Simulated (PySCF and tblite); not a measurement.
Values are calculated unless marked as measured or tabulated.
C3H4O2, numbered as in [CH2:1]=[CH:2][O:3][CH:4]=[O:5].

Free energies: PBE0-D3(BJ)/def2-TZVP on PBE0-D3(BJ)/def2-SVP structures plus GFN2-xTB thermal terms, symmetry and mirror images included. Conformers within 4 kcal/mol (GFN2-xTB free energy) were kept, 5 at most. (PySCF 2.14, tblite 0.8.)

Rotational constants are equilibrium values for the commonest isotopes; dipoles come from the energy level named.

Torsions listed: C1–C2–O3–C4, C2–O3–C4–O5.

```tsv
conformer	shape	symmetry	weight %
1	180°, 0°	Cs	99.2
2	0°, 0°	Cs	0.8
```

Sets of constants, in random order:

```csv
set,A (MHz),B (MHz),C (MHz),abs μa (D),abs μb (D),abs μc (D)
P,20950,3180,2761,1.20,1.10,0.01
Q,10687,4771,3299,0.87,1.52,0.00
```

Q: Match each set to its conformer.

A: P is conformer 1, Q is conformer 2.

The run behind this (9 atoms in its input) took 23 s on one thread of Arm Neoverse V1. The host was shared with other jobs, which can slow a run.
